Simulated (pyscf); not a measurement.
Single points on ωB97X-D3(BJ)/def2-SVP structures (PySCF, gas phase).

Task: Estimate by transition-state theory (the high-pressure limit) the rate constant of •H₂C–CH(CH₃)–C≡N → H₂C=CH–C≡N + CH₃• (doublet surface; C–C broken, none formed) at 900 K, with ωB97M-D3(BJ)/def2-TZVP energies (ideal gas, 1 atm, RRHO with modes under 100 cm⁻¹ raised to 100, one conformer, R ln 2 for chiral ones without a mode under 150 cm⁻¹; no tunnelling).

Result: The electronic barrier is 31.7 kcal/mol and the thermal terms add -3.7, so ΔG‡ = 28.1 kcal/mol. With k_BT/h = 1.88e+13 s⁻¹ and RT = 1.788 kcal/mol, k = 2.9e+06 s⁻¹, a half-life of 2.4e-07 s through this channel alone. Wigner's tunnelling factor for 489i cm⁻¹ would be 1.03. A shift of 1 kcal/mol in the barrier changes k by a factor 1.7. From the product side, H₃C–CH₂–CH•–C≡N lies, by one bond made or cut, 43.2 kcal/mol under this saddle at ωB97M-D3(BJ)/def2-TZVP. •H₂C–CH(CH₃)–C≡N lies 11.5 kcal/mol over its isomer H₃C–CH₂–CH•–C≡N (electronic energy, ωB97M-D3(BJ)/def2-TZVP). One saddle was located; it need not be the lowest between these sides.
